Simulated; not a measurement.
Two isomers of C4H6F2: A = `CC/C(F)=C\F`, B = `F[C@@H]1CC[C@H]1F`.

Isolated molecules relaxed with PBE0-D4/def2-TZVP; ΔE leaves out vibrations. CCSD(T)/CBS adds triple-zeta CCSD(T) − MP2 to the extrapolated MP2 energy (def2 sets, frozen cores). DFT in def2-TZVPP. B3LYP here is the variant with VWN-RPA as its local correlation; programs differ in this. Each species was taken in one conformer, which may not be the lowest.

A:

```xyz
12

C     0.742   -0.291   -1.420
C    -0.058   -0.726   -0.197
C    -0.682    0.412    0.515
F    -1.587    1.096   -0.210
C    -0.456    0.835    1.748
F     0.431    0.216    2.538
H     1.153   -1.160   -1.936
H     1.571    0.359   -1.132
H     0.113    0.255   -2.126
H    -0.855   -1.416   -0.500
H     0.577   -1.261    0.511
H    -0.950    1.682    2.207
```

B:

Z-matrix (Å, degrees):
```
C
C 1 1.530
F 1 1.370 2 118.0
C 1 1.517 2 88.2 3 120.7
H 1 1.094 2 112.3 3 -127.5
C 2 1.545 1 87.2 3 -143.3
H 2 1.091 1 110.3 3 -31.2
H 2 1.088 1 117.8 3 95.7
F 4 1.370 1 117.8 2 143.7
H 4 1.094 1 110.8 2 -90.4
H 6 1.088 2 118.5 1 142.7
H 6 1.091 2 111.7 1 -88.4
```

(1) Which is lower in electronic energy at CCSD(T)/CBS, and by how much? (Best estimate.)

(2) Give E(B) − E(A) in kJ/mol with CCSD(T)/def2-TZVPP, MP2/def2-TZVPP, B3LYP-D4, B3LYP, PBE0-D4, B2PLYP, CCSD/def2-TZVPP. (An estimate is asked.)

(3) Does the order hold for the free energy at 298.15 K (harmonic terms from PBE0-D4)? (Best estimate.)

Largest T1 diagnostic: 0.011.

Answers

(1) The program gave: B, by 11.4 kJ/mol.

(2) The calculation gave: CCSD(T)/def2-TZVPP -11.6, MP2/def2-TZVPP -18.5, B3LYP-D4 4.5, B3LYP 6.0, PBE0-D4 -18.2, B2PLYP -2.2, CCSD/def2-TZVPP -13.5. The order is the other way round with B3LYP-D4, B3LYP.

(3) The program gave: Too close to call: G(B) − G(A) = +0.5 kJ/mol, for one conformer each.

Leaving LDA and LC-ωPBE aside and taking each functional with its dispersion term where it has one, the values, not all of them listed here, spread over 40.5 kJ/mol, from PBE-QIDH to BLYP-D4. LDA lies −14.3 kJ/mol from PBE without D4. From PBE to PBE0 (25 % exact exchange), in def2-TZVPP and without D4, E(B) − E(A) moves by −11.5 kJ/mol.

Wall times of runs on species here (12 atoms): BLYP-D4/def2-TZVPP single point (2 runs), 0.85 to 1.8 s each; PBE0-D4/def2-TZVPP single point (2 runs), 1.1 to 3 s each; LC-wPBE/def2-TZVPP single point, 2.2 s; PBE0-D4/def2-TZVP relaxation (2 runs), 7.5 to 39 s each; PBE0-D4/def2-TZVP vibrational analysis (2 runs), 68 s to 2.5 min each; CCSD(T)/def2-TZVPP single point (2 runs), 78 s to 5.2 min each. They ran on 4 threads of AMD EPYC 9R45 or Arm Neoverse V1 (where recorded). Some hosts were shared with other jobs. The program was a development build.
